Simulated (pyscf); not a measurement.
HO–Cd–OH (SMILES [OH][Cd][OH]) + H₂ (SMILES [H][H]) → HO–CdH (SMILES [OH][CdH]) + H₂O (SMILES O), a four-centre exchange (singlet surface; Cd–O, H–H broken, Cd–H, H–O formed). PySCF, gas phase, ωB97X-D3(BJ)/def2-SVP geometries. Energies in kJ/mol from the separated reactants.

Small-basis levels: PySCF, no dispersion term, spherical d functions. AM1 to PM7: differences of heats of formation from MOPAC, which are fitted to 298 K values and so differ in kind from electronic energies by zero-point and thermal terms. Cost: rough CPU time at the saddle relative to B3LYP/6-31G*+LANL2DZ, from one job on a shared machine.

| level | barrier | reaction energy | cost |
|---|---|---|---|
| MP2/6-31G*+LANL2DZ | 112.8 | +18.4 | 0.1 |
| PBE/6-31G*+LANL2DZ | 54.2 | +24.0 | 1 |
| B3LYP/6-311+G**+LANL2DZ | 65.9 | -10.7 | 1 |
| B3LYP/def2-SVP | 76.8 | -30.5 | 1 |
| PM3 | 44.8 | -186.3 | – |
| PM6 | -66.8 | +34.0 | – |
| PM7 | 47.8 | -31.5 | – |
| ωB97M-D3(BJ)/def2-TZVP | 84.7 | -38.4 | – |

Against the last row the barrier runs from -151.5 (PM6) to +28.1 kJ/mol (MP2/6-31G*+LANL2DZ). At PM6 this geometry lies under both the reactants and the products, so the entry may be no barrier of that level: it is a single point on another level's saddle. ωB97M-D3(BJ)/def2-TZVP has limits of its own. On the product side the descent ends in an adduct with a Cd–O contact (not fully relaxed), 52.5 kJ/mol under the separated species and 169.2 kJ/mol under the saddle at ωB97X-D3(BJ)/def2-TZVP. What is counted as broken (Cd–O) persists as a longer contact in the product adduct; parting that adduct is a step of its own. At the saddle there is also a short Cd–H contact that neither side keeps. This is the saddle that the search found; another between the same sides may lie lower. In the def2 sets elements past Kr carry core potentials, without spin-orbit coupling.
